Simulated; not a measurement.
Saddle point of CH$_{4}$FNOS, singlet (CH₃NOS ([NH2][C]([O])[SH]) + HF → CH₃NOS ([NH2][C]([OH])[S]) + HF; bonds formed: H1–F7, O5–H6; bonds broken: H1–S2, H6–F7), PBE0-D4/def2-TZVP structure:

```
9
angstrom
H -1.8461 -0.1977 0.5077
S -1.2080 1.0680 -0.0261
C 0.2664 0.1822 -0.1193
N 1.3637 0.7878 -0.5672
O 0.3618 -1.0347 0.2216
H -0.6719 -1.3887 0.5789
F -1.8286 -1.4335 0.8735
H 1.3405 1.7501 -0.8494
H 2.2222 0.2665 -0.6197
```

Energies are electronic, without zero-point energy. Barriers and step energies count from the start structure reached by relaxing down the imaginary mode; all methods use the PBE0-D4 structures, on which another method's saddle can fall below an end. Computed with an electronic-structure code (basis: def2-TZVPP, with def2-QZVPP for the basis limit); correlated methods freeze the cores. B3LYP uses VWN-RPA correlation. Extrapolation: Hartree–Fock as exp(−7.88 √X), correlation as X^−2.97.

```csv
method,barrier (kcal/mol),step energy (kcal/mol)
SPW92,-2.40,-3.07
PBE-D4,4.44,-0.16
BLYP-D4,7.52,1.44
r2SCAN-D4,5.73,-0.13
B97M-V,10.25,0.65
PBE0-D4,7.17,-0.53
B3LYP-D4,9.25,0.91
r2SCAN0-D4,7.90,-0.56
BHLYP-D4,12.58,0.79
CAM-B3LYP-D4,?,0.76
wB97X-V,?,0.96
wB97M-V,9.82,-0.14
B2PLYP,10.07,0.96
PBE-QIDH,9.22,-0.27
RPA on PBE,?,1.59
HF,21.26,2.42
MP2,9.88,0.53
CCSD,13.19,1.34
CCSD(T),11.28,1.04
```

Problem. Fill in the withheld barriers. (To be estimated.)

Solution. Computed: wB97X-V 9.80; CAM-B3LYP-D4 9.02; RPA on PBE 10.74 kcal/mol. Each is the energy of the saddle less that of the start structure, by the same method.

For comparison, the barrier by CCSD(T) at an estimated basis limit (MP2 extrapolated from triple and quadruple zeta, plus CCSD(T) − MP2 in triple zeta) is 11.26 kcal/mol.

The T1 diagnostic stays at or below 0.016.

Labels in which every atom is bracketed show which atoms are joined, not bond orders.

For scale, one of the runs: CCSD(T)/def2-TZVPP, 222 basis functions, launched by `dft run in.yaml --threads 4 --pin off --events-out ev --progress --plain --max-ram 9574MiB`. Hardware: 4 CPU threads of an Arm Neoverse V1, shared host. Wall time 2.4 min; peak host memory 3.7 GiB.
